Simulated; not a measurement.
System: C7H15, net charge 0, doublet state. It need not be the lowest isomer of its formula. SMILES: C([CH2])(C(C)C)(C)C
Structure (B3LYP-D3(BJ)/def2-TZVP minimum search):
```
C
C 1 1.4957
H 2 1.0821 1 120.74
H 2 1.0828 3 117.82 1 168.51
C 1 1.5368 2 109.63 3 -29.69
H 5 1.0899 1 111.66 2 -59.61
H 5 1.0908 6 108.35 1 123.14
H 5 1.0919 6 107.66 7 116.03
C 1 1.5488 2 107.62 3 87.97
H 9 1.0909 1 110.27 2 -53.75
H 9 1.0915 10 107.79 1 121.68
H 9 1.0918 10 108.01 11 116.92
C 1 1.5615 2 109.06 3 -152.95
H 13 1.0967 1 105.29 2 -55.10
C 13 1.5301 14 107.27 1 122.03
H 15 1.0895 13 112.53 14 -56.75
H 15 1.0919 16 107.44 13 -121.11
H 15 1.0921 16 108.07 17 -115.37
C 13 1.5308 14 107.42 15 117.92
H 19 1.0908 13 111.64 14 65.66
H 19 1.0917 20 108.12 13 121.64
H 19 1.0920 20 107.89 21 115.79
```
Charge 0, spin multiplicity 2.


Quantity: enthalpy of formation at 298 K (from the atomisation energy, B3LYP-D3(BJ)/def2-TZVP harmonic zero-point and thermal terms from the program, and the atoms' enthalpies of formation in the G2/97 table; no spin-orbit terms, and no core term in the frozen-core levels), in kcal/mol. Correlated levels leave the core frozen unless marked. UHF or UKS for open shells. Spin-orbit coupling is left out. Non-relativistic. The coupled-cluster limit lacks core correlation, which all-electron functionals hold. Basis-set limits of correlation are two-point, X^-3; Hartree-Fock from the larger set. The bracket is a focal-point correction in the basis named.

| level | program | enthalpy of formation at 298 K (kcal/mol) |
|---|---|---|
| HF/cc-pVTZ | unnamed code | 499.4 |
| PBE-D3(BJ)/def2-TZVPD | unnamed code + dftd3 | -31.6 |
| BLYP/def2-TZVPD | unnamed code | 44.9 |
| r2SCAN/def2-TZVPD | unnamed code | 1.4 |

Estimate the value at RI-MP2/CBS(cc-pVTZ,cc-pVQZ)+[CCSD(T)-MP2]/cc-pVTZ as computed with an electronic-structure code.

3.5 kcal/mol, so r2SCAN/def2-TZVPD differs from it by -2.1 kcal/mol.
